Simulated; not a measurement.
OS, SMILES `O=S` (charge 0, multiplicity 3).

Z-matrix (Å, degrees):
```
O
S 1 1.4899
```
Charge 0, spin multiplicity 3.

Frozen-core energies in cc-pVDZ from the program at a geometry from B3LYP-D3(BJ)/def2-TZVP; the HF reference has <S^2> = 2.04 and the T1 diagnostic is 0.016.

```json
[
 {"level": "HF", "energy (Ha)": "-472.34800"},
 {"level": "MP2", "energy (Ha)": "-472.64052"},
 {"level": "CCSD", "energy (Ha)": "-472.65238"},
 {"level": "CCSD(T)", "energy (Ha)": "-472.66203"}
]
```

Problem. Estimate the energies of CCSDT, CCSDT(Q) and CCSDTQ, and give each level's difference from CCSDTQ.

Solution. 
```json
[
 {"level": "MP2", "energy (Ha)": "-472.64052", "difference from CCSDTQ (mHa)": "23.35"},
 {"level": "CCSD", "energy (Ha)": "-472.65238", "difference from CCSDTQ (mHa)": "11.50"},
 {"level": "CCSD(T)", "energy (Ha)": "-472.66203", "difference from CCSDTQ (mHa)": "1.85"},
 {"level": "CCSDT", "energy (Ha)": "-472.66256", "difference from CCSDTQ (mHa)": "1.31"},
 {"level": "CCSDT(Q)", "energy (Ha)": "-472.66403", "difference from CCSDTQ (mHa)": "-0.16"},
 {"level": "CCSDTQ", "energy (Ha)": "-472.66387", "difference from CCSDTQ (mHa)": "0.00"}
]
```
